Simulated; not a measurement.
## How the smallest direct gap on the k points sampled of rock-salt LiF moves with the method

No measured value is used here.

| level (code) | value (eV) | cell (Å³/atom) |
|---|---|---|
| LDA | 8.85 | 8.16 |
| PBE | 9.10 | 8.16 |
| PBE-D4 | 8.98 | 8.27 |
| r²SCAN+rVV10 | ___ | 7.84 |
| HSE06 | ___ | 8.16 |
| Hartree–Fock | 21.86 | 8.16 |
| G0W0@PBEsol | 14.03 | 8.10 |

Q: What belongs in the gaps?

A: 
- r²SCAN+rVV10, value (eV): 10.38
- HSE06, value (eV): 11.41

Computed values are for a static lattice.  G0W0@PBEsol: the correction to the complete basis was taken at k points off the band edges. G0W0@PBEsol: a quasiparticle level at a band edge is in doubt. Values are at the measured cell; PBE-D4 at the level's own relaxed cell; r²SCAN+rVV10 at the level's own relaxed cell. Cutoffs and k meshes differ between the levels. The program's density-functional and Hartree–Fock values are scalar-relativistic unless marked +SOC, with PAW data made under PBE.
